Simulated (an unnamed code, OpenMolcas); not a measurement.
# [CF3]− (SMILES F[C-](F)F): methods side by side

[CF3]−: 4 atoms, total charge -1, spin state singlet. SMILES: `F[C-](F)F`. The shape is that of a PBE0-D4/def2-TZVPD optimisation.

```xyz
4

F    -1.2221    0.0388    0.3319
C    -0.0667   -0.1005   -0.4815
F     0.6702   -1.0344    0.2937
F     0.6187    1.0961   -0.1442
```

Each level gives the energy change with the C2–F4 bond stretched from 1.420 to 2.839 Å (eV). The values are calculated.

| level | kind | program | value (eV) | less FCI/STO-3G |
| --- | --- | --- | --- | --- |
| SVWN5/STO-3G (restricted) | LDA | OpenMolcas | 4.04 | +0.01 |
| revPBE/STO-3G (restricted) | GGA | unnamed code | 3.21 | -0.82 |
| r2SCAN/STO-3G (restricted) | meta-GGA | OpenMolcas | 3.76 | -0.27 |
| M06-2X/STO-3G (restricted) | hybrid meta-GGA | OpenMolcas | 5.41 | +1.38 |
| HSE06/STO-3G (restricted) | range-separated hybrid | unnamed code | 4.52 | +0.49 |
| B2PLYP/STO-3G (restricted) | double hybrid | unnamed code | 4.17 | +0.14 |
| BCCD(T)/STO-3G (restricted) | coupled cluster or CI | unnamed code | 3.97 | -0.06 |
| CISD/STO-3G (restricted) | coupled cluster or CI | OpenMolcas | 4.84 | +0.81 |
| FCI/STO-3G | exact in the basis | unnamed code | 4.03 | 0.00 |

FCI/STO-3G is exact within its basis and frozen core, so for wave-function methods in that basis the difference is their error; functionals converge differently with the basis, so for them it is only a difference. Where it was recorded, the anion's HOMO is positive in SVWN5/STO-3G, r2SCAN/STO-3G, M06-2X/STO-3G, CISD/STO-3G: a fault of the level (basis or self-interaction), which says nothing on whether the real anion is bound. Sets without diffuse functions describe the anion poorly. The first shape isn't each level's own minimum. The values span 3.21 to 5.41 eV. All rows use very small basis sets, so none should be taken for the real molecule's value.

Wall-clock times with 4 atoms in the input: unnamed code (10 runs), 0.22 to 1.4 s each. They ran on one thread of Arm Neoverse V1 or Arm Neoverse V2. The times give a sense of scale. The hosts were shared with other jobs. The unnamed code was a development build.
